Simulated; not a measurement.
Input file:

```yaml
crystal:
  periodic: [false, false, false]
  atoms:
    - {symbol: Mg, position_ang: [0.000000, 0.000000, 1.428326]}
    - {symbol: Mg, position_ang: [0.000000, 0.000000, -1.428326]}
    - {symbol: H, position_ang: [0.000000, 1.252270, 0.000000]}
    - {symbol: H, position_ang: [0.000000, -1.252270, 0.000000]}
basis:
  gaussian: {orbitals: def2-SVPD}
total_charge: 1
magnetization: {spin_polarized: true, initial_magnetization: 1}
correlation: {method: bccd_t, electrons: outside_noble_gas, diis_vectors: 4}
accuracy: high
output: {forces: true}
```

```sh
$ dft run in.yaml --threads 1 --pin off --events-out ev --progress --plain --max-ram 2393MiB
```

Task: Roughly how long does this take on 1 thread of Arm Neoverse V2, shared host, and how much host memory?

Result: 12 s wall and 0.45 GiB.

```
1105 factors; integrals over basis functions are off by at most 3.5e-9 eV
mean field evaluation 1: about -10883.1858 eV, gradient 6.0e0 eV
mean field evaluation 2: about -10883.2247 eV, gradient 6.0e0 eV
mean field evaluation 4: about -10883.8151 eV, gradient 5.4e-1 eV
mean field evaluation 8: about -10883.8250 eV, gradient 3.9e-3 eV
mean field evaluation 16: about -10883.6982 eV, gradient 1.7e0 eV
mean field evaluation 32: about -10882.4740 eV, gradient 3.7e-1 eV
mean field evaluation 64: about -10882.4785 eV, gradient 5.6e-4 eV
mean field -10883.82500976 eV, -399.9731917871 hartree, gradient 2.9e-8 eV, S^2 0.770451; 4 other end points of the search recorded, 0 dependent functions left out
determinant -10883.82500976 eV, -399.9731917871 hartree, with singles and doubles -10885.90962529 eV, -400.0497999948 hartree
determinant -10882.47852649 eV, -399.9237094395 hartree, with singles and doubles -10884.55512363 eV, -400.0000229769 hartree
determinant -10881.80153128 eV, -399.8988303247 hartree, with singles and doubles -10883.92706743 eV, -399.9769423372 hartree
10 core orbitals not correlated: weight in the atoms' cores, before any rotation towards them, 1.000 or more for the frozen orbitals, at most 0.000 for the correlated occupied ones
reference -10883.82500976 eV, -399.9731917871 hartree; 3, 2 occupied and 45, 46 virtual orbitals, 1105 factors
second order -1.57602150 eV of doubles, -0.00000000 eV of singles
cycle   1  -1.88111440 eV  change   -4.0e-1 eV  update   5.7e-2
cycle   2  -2.07768569 eV  change   -2.0e-1 eV  update   2.4e-2
cycle   3  -2.08153798 eV  change   -3.9e-3 eV  update   8.0e-3
cycle   4  -2.08427761 eV  change   -2.7e-3 eV  update   2.6e-3
cycle   5  -2.08303437 eV  change    1.2e-3 eV  update   9.0e-4
cycle   6  -2.08342825 eV  change   -3.9e-4 eV  update   3.5e-4
cycle   7  -2.08345450 eV  change   -2.6e-5 eV  update   1.2e-4
cycle   8  -2.08346444 eV  change   -9.9e-6 eV  update   3.5e-5
cycle   9  -2.08343465 eV  change    3.0e-5 eV  update   1.2e-5
cycle  10  -2.08342802 eV  change    6.6e-6 eV  update   4.2e-6
cycle  11  -2.08342725 eV  change    7.7e-7 eV  update   2.1e-6
cycle  12  -2.08342746 eV  change   -2.1e-7 eV  update   8.4e-7
cycle  13  -2.08342708 eV  change    3.8e-7 eV  update   3.6e-7
cycle  14  -2.08342691 eV  change    1.7e-7 eV  update   1.5e-7
cycle  15  -2.08342686 eV  change    4.5e-8 eV  update   6.5e-8
cycle  16  -2.08342686 eV  change    2.2e-9 eV  update   3.0e-8
cycle  17  -2.08342688 eV  change   -1.6e-8 eV  update   1.7e-8
cycle  18  -2.08342686 eV  change    1.6e-8 eV  update   7.6e-8
cycle  19  -2.08342687 eV  change   -1.2e-8 eV  update   3.3e-8
cycle  20  -2.08342688 eV  change   -4.1e-9 eV  update   1.0e-8
cycle  21  -2.08342688 eV  change   2.2e-10 eV  update   3.3e-9
cycle  22  -2.08342688 eV  change   8.8e-11 eV  update   1.2e-9
cycle  23  -2.08342688 eV  change  -1.6e-10 eV  update  4.3e-10
perturbative correction -0.04291784 eV, -0.0015772015 hartree
WARN: these amplitudes may be one of several solutions (largest doubles amplitude 0.06, level shift 1.57 eV)
the calculation of the forces begins
Total energy: -10885.95135447 eV, -400.0513335141 hartree
Atom 0 at     0.000000     0.000000     1.428326 Å, force    -0.000000     0.000000    -0.167816 eV/Å
Atom 1 at     0.000000     0.000000    -1.428326 Å, force    -0.000000     0.000000     0.167816 eV/Å
Atom 2 at     0.000000     1.252270     0.000000 Å, force     0.000000     0.116157     0.000000 eV/Å
Atom 3 at     0.000000    -1.252270     0.000000 Å, force     0.000000    -0.116157     0.000000 eV/Å
Dipole moment:     0.000000    -0.000000     0.000000 e Å
```

Forces (eV/Å):
```
Mg   0.000  0.000 -0.168
Mg   0.000  0.000  0.168
H    0.000  0.116  0.000
H    0.000 -0.116  0.000
```
